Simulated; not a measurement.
The input, for the program:

```yaml
crystal:
  periodic: [false, false, false]
  atoms:
    - {symbol: Ga, position_ang: [0.000005, -0.234232, 2.267188]}
    - {symbol: Ga, position_ang: [0.000002, -0.517286, -0.343278]}
    - {symbol: Ge, position_ang: [0.000005, -0.211670, -2.766518]}
    - {symbol: H, position_ang: [-0.000013, 0.963189, 0.842608]}
basis:
  gaussian: {orbitals: cc-pVDZ, point_charges: [{charge: -0.50, position_ang: [4.746, 0.122, 0.440]}]}
magnetization: {spin_polarized: true, initial_magnetization: 5}
correlation: {method: mp2, electrons: outside_noble_gas}
output: {forces: true}
```

```sh
$ dft run in.yaml --threads 1 --pin off --events-out ev --progress --plain --max-ram 2393MiB
```

Output:

```
1013 factors; integrals over basis functions are off by at most 1.0e-3 eV
mean field evaluation 1: about -161150.9662 eV, gradient 7.5e0 eV
mean field evaluation 2: about -161150.9723 eV, gradient 7.5e0 eV
mean field evaluation 4: about -161151.9263 eV, gradient 1.7e0 eV
mean field evaluation 8: about -161152.0293 eV, gradient 2.4e-1 eV
mean field evaluation 16: about -161152.2459 eV, gradient 2.1e-2 eV
mean field evaluation 32: about -161152.2244 eV, gradient 1.2e-1 eV
mean field -161152.24587909 eV, -5922.2358031410 hartree, gradient 1.4e-6 eV, S^2 8.809036; 6 other end points of the search recorded, 0 dependent functions left out
42 core orbitals not correlated: weight in the atoms' cores, before any rotation towards them, 0.999 or more for the frozen orbitals, at most 0.001 for the correlated occupied ones
reference -161152.24587909 eV, -5922.2358031410 hartree; 8, 3 occupied and 36, 41 virtual orbitals, 1013 factors
second order -3.77458925 eV of doubles, -0.00000000 eV of singles
the calculation of the forces begins
Total energy: -161156.02046834 eV, -5922.3745167376 hartree
Atom 0 at     0.000005    -0.234232     2.267188 Å, force    -0.017072     0.951821    -1.048677 eV/Å
Atom 1 at     0.000002    -0.517286    -0.343278 Å, force     0.074493    -0.691855    -0.230590 eV/Å
Atom 2 at     0.000005    -0.211670    -2.766518 Å, force    -0.039185     0.035045    -0.392944 eV/Å
Atom 3 at    -0.000013     0.963189     0.842608 Å, force     0.010749    -0.290917     1.663686 eV/Å
Dipole moment:     0.171553    -0.082438     0.666820 e Å
```

Forces (eV/Å):
```
Ga  -0.017  0.952 -1.049
Ga   0.074 -0.692 -0.231
Ge  -0.039  0.035 -0.393
H    0.011 -0.291  1.664
```

Ran on 1 thread of AMD EPYC 7B13, shared host: 21 s wall, 0.35 GiB peak host memory.
